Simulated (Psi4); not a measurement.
# C3H3 (cyclopropenyl radical) at UCCSD(T)/def2-SVP (density fitting with cc-pvtz-jkfit, sweep point 4)

What is the vertical electron affinity of C3H3 (cyclopropenyl radical) at UCCSD(T)/def2-SVP (density fitting with cc-pvtz-jkfit, sweep point 4)? 

The results are computed with Psi4 1.11.

2 further runs of the same task are left out: 2 set aside as unsound or not needed.

## (1) Starting point

C3H3 has 6 atoms, charge 0, and is taken as a doublet. SMILES: `[CH]1C=C1`. The shape is that of a GFN2-xTB optimisation.

Bond lengths: C1–C2 1.466 Å, C1–C3 1.467 Å, C2–C3 1.322 Å, C1–H4 1.078 Å, C2–H5 1.063 Å, C3–H6 1.063 Å. Angles: C1–C2–C3 63.2°, C2–C1–C3 53.6°, C1–C3–C2 63.2°, C1–C2–H5 148.2°, C3–C2–H5 148.5°, C2–C1–H4 128.1°, C3–C1–H4 128.1°, C1–C3–H6 148.2°, C2–C3–H6 148.5°.

## (2) A single-point energy at UCCSD(T)/def2-SVP (density fitting with cc-pvtz-jkfit, sweep point 4)

Contents of calc.inp:

```
memory 1.6 GB

molecule {
  0 2
  C     -1.27762494    -0.99412822    -0.74695205
  C      1.09579549     0.42949695    -0.86245211
  C      0.30333884    -0.25309102     1.40555939
  H     -3.15376393    -0.34810645    -1.20812081
  H      2.45660617     1.39278485    -1.98417464
  H      0.57562947    -0.22697500     3.39614020
  units au
  symmetry c1
}

set basis def2-SVP
set reference uhf
set puream true
set scf_type df
set num_frozen_docc 3
set df_basis_scf cc-pvtz-jkfit
set maxiter 150

e_tot = energy("ccsd(t)")
```

The run is started by

```console
$ psi4 -i calc.inp -o calc.out -n 1
```

calc.out:

```text
[...]
  Running in c1 symmetry.
[...]
  Nuclear repulsion =   57.963474263152655
[...]
  Multiplicity = 2
[...]
  Nalpha       = 11
  Nbeta        = 10
[...]
    Number of basis functions: 57
[...]
   @DF-UHF iter   1:  -115.06183771730511   -5.03741e-01   4.40595e-03 ADIIS/DIIS
[...]
   @DF-UHF iter  20:  -115.10867039405639   -9.66338e-13   4.96324e-09 DIIS
[...]
   @S^2 Observed:                7.592393506E-01
[...]
    Orbital Energies [Eh]
    ---------------------
    Alpha Occupied:
       1A    -11.265086     2A    -11.263194     3A    -11.253944
       4A     -1.173416     5A     -0.809064     6A     -0.779320
       7A     -0.695816     8A     -0.555901     9A     -0.479622
      10A     -0.455571    11A     -0.289681
    Alpha Virtual:
      12A      0.143380    13A      0.217384    14A      0.217623
      15A      0.237953    16A      0.326010    17A      0.403494
      18A      0.445042    19A      0.447818    20A      0.641336
      21A      0.649453    22A      0.670059    23A      0.706388
      24A      0.765694    25A      0.792847    26A      0.842261
[...]
  @DF-UHF Final Energy:  -115.10867039405639
   => Energetics <=
    Nuclear Repulsion Energy =             57.9634742631526549
    One-Electron Energy =                -268.6264495192275490
    Two-Electron Energy =                  95.5543048620185118
    Total Energy =                       -115.1086703940563893
  UHF NO Occupations:
  HONO-2 :    9  A 1.9982274
  HONO-1 :   10  A 1.9979811
[...]
 Multipole Moments:
 ------------------------------------------------------------------------------------
     Multipole            Electronic (a.u.)      Nuclear  (a.u.)        Total (a.u.)
 ------------------------------------------------------------------------------------
 L = 1.  Multiply by 2.5417464519 to convert [e a0] to [Debye]
 Dipole X            :          0.3434831           -0.1112265            0.2322565
 Dipole Y            :         -0.3175476            0.7484549            0.4309073
 Dipole Z            :          0.0209136            0.1865797            0.2074932
 Magnitude           :                                                    0.5316744
[...]
      * MP2 total energy                      = -115.478867652365963
[...]
      * CCSD total energy                     = -115.505750158867912
[...]
      * CCSD(T) total energy                     = -115.521536543389232
[...]
```

Run time: 13 s. Hardware: 1 thread of Intel Xeon Platinum 8488C (Sapphire Rapids), shared host; peak memory 0.28 GiB.

## (3) The singlet anion, same level

Contents of input.in:

```
memory 1.6 GB

molecule m {
  -1 1
  C     -1.27762494    -0.99412822    -0.74695205
  C      1.09579549     0.42949695    -0.86245211
  C      0.30333884    -0.25309102     1.40555939
  H     -3.15376393    -0.34810645    -1.20812081
  H      2.45660617     1.39278485    -1.98417464
  H      0.57562947    -0.22697500     3.39614020
  units bohr
  symmetry c1
}

set reference rhf
set puream true
set scf_type df
set num_frozen_docc 3
set df_basis_scf cc-pvtz-jkfit

e, wfn = energy('ccsd(t)/def2-SVP', return_wfn=True)
```

The run is started by

```console
$ psi4 input.in input.out -n 1
```

input.out:

```text
[...]
  Running in c1 symmetry.
[...]
  Nuclear repulsion =   57.963474263152655
[...]
  Multiplicity = 1
[...]
  Nalpha       = 11
  Nbeta        = 11
[...]
    Number of basis functions: 57
[...]
   @DF-RHF iter   1:  -114.84062227903068   -2.82525e-01   8.64277e-03 DIIS/ADIIS
[...]
   @DF-RHF iter  14:  -114.99105942664113   -1.63709e-11   8.62883e-09 DIIS
[...]
    Orbital Energies [Eh]
    ---------------------
    Doubly Occupied:
       1A    -11.002729     2A    -11.000940     3A    -10.903504
       4A     -0.884124     5A     -0.535173     6A     -0.520880
       7A     -0.413893     8A     -0.252988     9A     -0.188740
      10A     -0.161721    11A      0.066251
[...]
  @DF-RHF Final Energy:  -114.99105942664113
   => Energetics <=
    Nuclear Repulsion Energy =             57.9634742631526549
    One-Electron Energy =                -274.3121833398113836
    Two-Electron Energy =                 101.3576496500176063
    Total Energy =                       -114.9910594266411294
[...]
 Multipole Moments:
 ------------------------------------------------------------------------------------
     Multipole            Electronic (a.u.)      Nuclear  (a.u.)        Total (a.u.)
 ------------------------------------------------------------------------------------
 L = 1.  Multiply by 2.5417464519 to convert [e a0] to [Debye]
 Dipole X            :          1.0731284           -0.1112265            0.9619019
 Dipole Y            :          0.3419160            0.7484549            1.0903709
 Dipole Z            :          0.4770122            0.1865797            0.6635918
 Magnitude           :                                                    1.5982859
[...]
      * MP2 total energy                      = -115.395563632483572
[...]
      * CCSD total energy                     = -115.421070544223184
[...]
      * CCSD(T) total energy                  = -115.438659816239692
[...]
```

Run time: 7.5 s. Hardware: 1 thread of Intel Xeon Platinum 8488C (Sapphire Rapids), shared host; peak memory 0.27 GiB.

## (4) Results

At UCCSD(T)/def2-SVP (density fitting with cc-pvtz-jkfit, sweep point 4), 3 core orbitals frozen:

| quantity | value |
| --- | --- |
| doublet C3H3: total energy | -115.52154 Eh |
| doublet C3H3: HOMO energy (Hartree–Fock orbitals) (highest over α and β) | -7.88 eV |
| doublet C3H3: LUMO energy (Hartree–Fock orbitals) (lowest over α and β) | 3.90 eV |
| doublet C3H3: correlation energy (3 core orbitals frozen) | -412.8 mEh |
| doublet C3H3: (T) correction | -15.79 mEh |
| doublet C3H3: ⟨S²⟩ of the reference determinant | 0.759 |
| doublet C3H3: T1 diagnostic | 0.016 |
| singlet anion: total energy | -115.43866 Eh |
| singlet anion: HOMO energy (Hartree–Fock orbitals) | 1.80 eV |
| singlet anion: LUMO energy (Hartree–Fock orbitals) | 10.57 eV |
| singlet anion: HOMO–LUMO gap (to an unbound level, set by the basis) | 8.76 eV |
| singlet anion: correlation energy (3 core orbitals frozen) | -447.6 mEh |
| singlet anion: (T) correction | -17.59 mEh |
| singlet anion: T1 diagnostic | 0.011 |
| vertical electron affinity (to the singlet anion) | -2.255 eV |

The anion lies 2.26 eV (52 kcal/mol) above the neutral: the electron isn't bound at this level, and such a value depends on the basis. Without diffuse functions anions come out too high. The triples (doublet C3H3) make up 3.8 % of the correlation energy. The triples (singlet anion) make up 3.9 % of the correlation energy. The HOMO (singlet anion) lies at positive energy, 1.80 eV: the electron is unbound at this level or held by a compact basis; values depend on the basis.
